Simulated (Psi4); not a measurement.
**C4H8O (2-butanone): M06-L/6-31G(d) (spherical functions)**

What is the energy change on altering one bond length of C4H8O (2-butanone) at M06-L/6-31G* (spherical functions)? 

The results are computed with Psi4 1.11.

**1. Starting point**

The species is C4H8O (13 atoms), meant as a singlet with charge 0. As SMILES, `CCC(C)=O`. The shape is that of a PBE0-D4/def2-TZVP optimisation. This is one conformer, not always the lowest.

Bond lengths: C1–C2 1.527 Å, C2–C3 1.512 Å, C3–C4 1.505 Å, C3–O5 1.206 Å, C1–H6 1.091 Å, C1–H7 1.092 Å, C1–H8 1.093 Å, C2–H9 1.094 Å, C2–H10 1.092 Å, C4–H11 1.093 Å, C4–H12 1.095 Å, C4–H13 1.088 Å. Some angles: C1–C2–C3 110.3°, C2–C3–C4 116.7°, C2–C3–O5 121.3°, C4–C3–O5 121.9°, C1–C2–H9 109.9°, C1–C2–H10 110.0°, C3–C2–H9 110.1°, C3–C2–H10 107.8°, C2–C1–H6 110.6°, C2–C1–H7 110.5°.

**2. Energy and gradient at M06-L/6-31G(d) (spherical functions)**

Contents of c4h8o_ase.py:

```python
import numpy as np
from ase.calculators.psi4 import Psi4
from ase import Atoms

mol = Atoms(['C', 'C', 'C', 'C', 'O', 'H', 'H', 'H', 'H', 'H', 'H', 'H', 'H'], positions=[
    [-1.145600, 1.128600, -0.438000],
    [0.104000, 0.866600, 0.400200],
    [0.917600, -0.253800, -0.206600],
    [0.580900, -1.652300, 0.236700],
    [1.778900, -0.032900, -1.021800],
    [-1.729800, 1.946300, -0.012200],
    [-0.871200, 1.401500, -1.458700],
    [-1.791800, 0.248500, -0.484700],
    [-0.181700, 0.612400, 1.425300],
    [0.731300, 1.759600, 0.423400],
    [-0.499800, -1.816400, 0.230900],
    [0.914800, -1.787200, 1.270500],
    [1.077500, -2.382200, -0.399800],
])
calc = Psi4(atoms=mol, method='m06-l', basis='6-31G*', memory='1600MB', num_threads=1, charge=0, multiplicity=1, label='psi4-calc')
calc.psi4.set_options({'puream': True, 'e_convergence': 1e-09, 'd_convergence': 1e-08, 'scf_type': 'pk', 'dft_radial_points': 99, 'dft_spherical_points': 590})
mol.calc = calc

forces = mol.get_forces()
print(f'energy: {mol.get_potential_energy():.6f} eV')
print('forces / eV A^-1')
print(np.round(forces, 5))
```

Launch:

```console
$ python c4h8o_ase.py
```

psi4-calc.dat:

```text
[...]
  Running in c1 symmetry.
[...]
  Nuclear repulsion =  176.998044709955337
[...]
  Multiplicity = 1
[...]
  Nalpha       = 20
  Nbeta        = 20
[...]
    Number of basis functions: 86
[...]
   @RKS iter   1:  -232.05817798882504   -3.52155e-01   9.92122e-03 ADIIS/DIIS
[...]
   @RKS iter  12:  -232.42765533032104   -3.78009e-12   7.59608e-09 DIIS
[...]
    Orbital Energies [Eh]
    ---------------------
    Doubly Occupied:
       1A    -18.965731     2A    -10.138903     3A    -10.060813
       4A    -10.059749     5A    -10.056868     6A     -1.006010
       7A     -0.756891     8A     -0.700929     9A     -0.610516
      10A     -0.493819    11A     -0.434557    12A     -0.426665
      13A     -0.410671    14A     -0.376888    15A     -0.372415
      16A     -0.354167    17A     -0.334891    18A     -0.319792
      19A     -0.310770    20A     -0.203930
[...]
  @RKS Final Energy:  -232.42765533032104
   => Energetics <=
    Nuclear Repulsion Energy =            176.9980447099553373
    One-Electron Energy =                -664.3254244628562901
    Two-Electron Energy =                 288.2074100977076796
    DFT Exchange-Correlation Energy =     -33.3076856751277930
    Empirical Dispersion Energy =           0.0000000000000000
    VV10 Nonlocal Energy =                  0.0000000000000000
    Total Energy =                       -232.4276553303210449
[...]
 Multipole Moments:
 ------------------------------------------------------------------------------------
     Multipole            Electronic (a.u.)      Nuclear  (a.u.)        Total (a.u.)
 ------------------------------------------------------------------------------------
 L = 1.  Multiply by 2.5417464519 to convert [e a0] to [Debye]
 Dipole X            :          4.6846712           -5.4827707           -0.7980994
 Dipole Y            :         -0.0671403           -0.0712753           -0.1384155
 Dipole Z            :         -1.8452047            2.5349432            0.6897384
 Magnitude           :                                                    1.0638894
[...]
  -Total Gradient:
     Atom            X                  Y                   Z
    ------   -----------------  -----------------  -----------------
       1       -0.002633743438    -0.000312711680    -0.002709797698
       2        0.001770235552     0.001492917067     0.001696668864
       3        0.007913146634     0.002670517530    -0.008071581544
       4        0.000419149756    -0.002606083516    -0.000340676593
       5       -0.012541346935    -0.003626036423     0.012396274905
       6        0.001653561647    -0.001677921714    -0.000361714464
       7       -0.000379287718    -0.000531843803     0.002473952414
       8        0.001700886658     0.002046017524     0.000382878773
       9        0.001307972245    -0.000244535214    -0.003189174060
      10       -0.000919506582    -0.002525365401    -0.000529328574
      11        0.002666283814     0.001533727523    -0.000592452341
      12       -0.000108789777     0.001553945297    -0.002107927548
[...]
```

Standard output:

```text
energy: -6324.678652 eV
forces / eV A^-1
[[ 0.13543  0.01608  0.13934]
 [-0.09103 -0.07677 -0.08725]
 [-0.40691 -0.13732  0.41506]
 [-0.02155  0.13401  0.01752]
 [ 0.6449   0.18646 -0.63744]
 [-0.08503  0.08628  0.0186 ]
 [ 0.0195   0.02735 -0.12722]
 [-0.08746 -0.10521 -0.01969]
 [-0.06726  0.01257  0.16399]
 [ 0.04728  0.12986  0.02722]
 [-0.13711 -0.07887  0.03047]
 [ 0.00559 -0.07991  0.10839]
 [ 0.04351 -0.1136  -0.04907]]
```

It took 63 s on 1 thread of Intel Xeon Platinum 8488C (Sapphire Rapids), shared host; peak memory 1 GiB.

**3. The distorted shape: a single-point energy at M06-L/6-31G(d) (spherical functions)**

Contents of c4h8o.dat:

```
memory 1600 MB

molecule mol {
  0 1
  C     -1.520461     1.207196    -0.689447
  C      0.104000     0.866600     0.400200
  C      0.917600    -0.253800    -0.206600
  C      0.580900    -1.652300     0.236700
  O      1.778900    -0.032900    -1.021800
  H     -2.104661     2.024896    -0.263647
  H     -1.246061     1.480096    -1.710147
  H     -2.166661     0.327096    -0.736147
  H     -0.181700     0.612400     1.425300
  H      0.731300     1.759600     0.423400
  H     -0.499800    -1.816400     0.230900
  H      0.914800    -1.787200     1.270500
  H      1.077500    -2.382200    -0.399800
  symmetry c1
  no_reorient
  no_com
}

set globals {
  puream               true
  e_convergence        1e-09
  d_convergence        1e-08
  scf_type             pk
  dft_radial_points    99
  dft_spherical_points 590
}

E = energy('m06-l/6-31G*')
print_variables()
```

Launch:

```console
$ psi4 -i c4h8o.dat -o c4h8o.out -n 1
```

c4h8o.out:

```text
[...]
  Running in c1 symmetry.
[...]
  Nuclear repulsion =  169.255224150216549
[...]
  Multiplicity = 1
[...]
  Nalpha       = 20
  Nbeta        = 20
[...]
    Number of basis functions: 86
[...]
   @RKS iter   1:  -232.04973225305770   -6.75162e-01   9.31338e-03 ADIIS/DIIS
[...]
   @RKS iter  13:  -232.37396610141741   -3.06954e-12   3.76971e-09 DIIS
[...]
    Orbital Energies [Eh]
    ---------------------
    Doubly Occupied:
       1A    -18.963418     2A    -10.138840     3A    -10.084690
       4A    -10.081980     5A    -10.054768     6A     -1.003723
       7A     -0.728331     8A     -0.675208     9A     -0.633166
      10A     -0.486985    11A     -0.419998    12A     -0.411608
      13A     -0.405204    14A     -0.370998    15A     -0.368108
      16A     -0.347048    17A     -0.338003    18A     -0.330143
      19A     -0.285403    20A     -0.203488
[...]
  @RKS Final Energy:  -232.37396610141741
   => Energetics <=
    Nuclear Repulsion Energy =            169.2552241502165487
    One-Electron Energy =                -648.9463470675569852
    Two-Electron Energy =                 280.4881303962418997
    DFT Exchange-Correlation Energy =     -33.1709735803189076
    Empirical Dispersion Energy =           0.0000000000000000
    VV10 Nonlocal Energy =                  0.0000000000000000
    Total Energy =                       -232.3739661014174089
[...]
 Multipole Moments:
 ------------------------------------------------------------------------------------
     Multipole            Electronic (a.u.)      Nuclear  (a.u.)        Total (a.u.)
 ------------------------------------------------------------------------------------
 L = 1.  Multiply by 2.5417464519 to convert [e a0] to [Debye]
 Dipole X            :        -22.1442552           21.2559248           -0.8883304
 Dipole Y            :         -1.9307642            1.8165257           -0.1142385
 Dipole Z            :         18.5650254          -17.9314657            0.6335597
 Magnitude           :                                                    1.0970776
[...]
```

Run time: 54 s. Hardware: 1 thread of Intel Xeon Platinum 8488C (Sapphire Rapids), shared host; peak memory 1.1 GiB.

**4. What came out**

Level: M06-L/6-31G* (spherical functions).

| quantity | value |
| --- | --- |
| first shape: total energy | -232.42766 Eh |
| first shape: dipole moment | 2.70 D |
| first shape: HOMO energy | -5.55 eV |
| first shape: LUMO energy | -0.91 eV |
| first shape: HOMO–LUMO gap | 4.64 eV |
| first shape: largest force on an atom | 0.926 eV/Å |
| distorted shape: total energy | -232.37397 Eh |
| distorted shape: dipole moment | 2.79 D |
| distorted shape: HOMO energy | -5.54 eV |
| distorted shape: LUMO energy | -1.41 eV |
| distorted shape: HOMO–LUMO gap | 4.13 eV |
| energy change with the C1–C2 bond stretched from 1.527 to 1.985 Å | 1.461 eV |

In words: With the C1–C2 bond stretched from 1.527 to 1.985 Å the energy rises by 1.46 eV (141 kJ/mol). The first shape isn't relaxed at this level, so the change isn't measured from a minimum. The largest force (first shape) is 0.93 eV/Å: the shape isn't a stationary point for this species at this level.
